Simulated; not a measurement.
Job for the program: R-wB97X-V/def2-TZVPPD on H2S (SMILES S) with ghost functions, monomers drawn apart or pushed together. Files ending in .json are basis or fitting sets from the Basis Set Exchange.

Input:
```yaml
crystal:
  periodic: [false, false, false]
  atoms:
    - {symbol: S, position_ang: [0.50697014, -0.18187352, -0.86164302]}
    - {symbol: H, position_ang: [0.38928504, 0.06576997, 0.45635031]}
    - {symbol: H, position_ang: [0.82500026, 1.09216337, -1.13977519]}
basis:
  gaussian:
    orbitals: def2-TZVPPD.json
    ghost_atoms:
      - {symbol: C, position_ang: [-0.23070832, 0.66969928, 5.62973486]}
      - {symbol: C, position_ang: [-0.03102592, 0.58416856, 4.19249576]}
      - {symbol: N, position_ang: [0.12642087, 0.51588981, 3.05688977]}
      - {symbol: H, position_ang: [0.67782196, 1.02928404, 6.11319194]}
      - {symbol: H, position_ang: [-1.04575060, 1.35804750, 5.85403337]}
      - {symbol: H, position_ang: [-0.47858564, -0.31285716, 6.03171021]}
hamiltonian:
  xc: {name: wB97X-V}
scf: {lower_state_search: off}
```

Output:

```
WARN dft: RAYON_NUM_THREADS=1 ignored (pool sized by the plan → 1); use --threads N
Functional definition: wB97X-V
these checks for a lower state are left out or cut short: stability, starts, cluster_reference, orbital_swaps, neighbouring_geometries, increment
integrals: 0.19 GiB planned
1102 factors; their error is unknown
integrals: 0.23 GiB planned
317 factors; integrals over basis functions are off by at most 3.9e-5 eV
mean field: 1.43 GiB planned
mean field evaluation 1: about -10866.2938 eV, gradient 1.0e1 eV
mean field evaluation 2: about -10866.5977 eV, gradient 6.5e0 eV
mean field evaluation 4: about -10866.6776 eV, gradient 2.3e-1 eV
mean field evaluation 8: about -10866.6933 eV, gradient 1.3e-2 eV
mean field -10866.69326020 eV, -399.3436116032 hartree, gradient 7.7e-6 eV, S^2 0.000000; 0 other end points of the search recorded, 0 dependent functions left out
reference -10866.69325798 eV, -399.3436115215 hartree; 9, 9 occupied and 238, 238 virtual orbitals, 1102 factors
Total energy: -10866.69325798 eV, -399.3436115215 hartree
Checks for a lower state left out: stability, starts, cluster_reference, orbital_swaps, neighbouring_geometries, increment
```

Self-consistency was reached.

Cost: about 7 core-seconds (a rough figure).
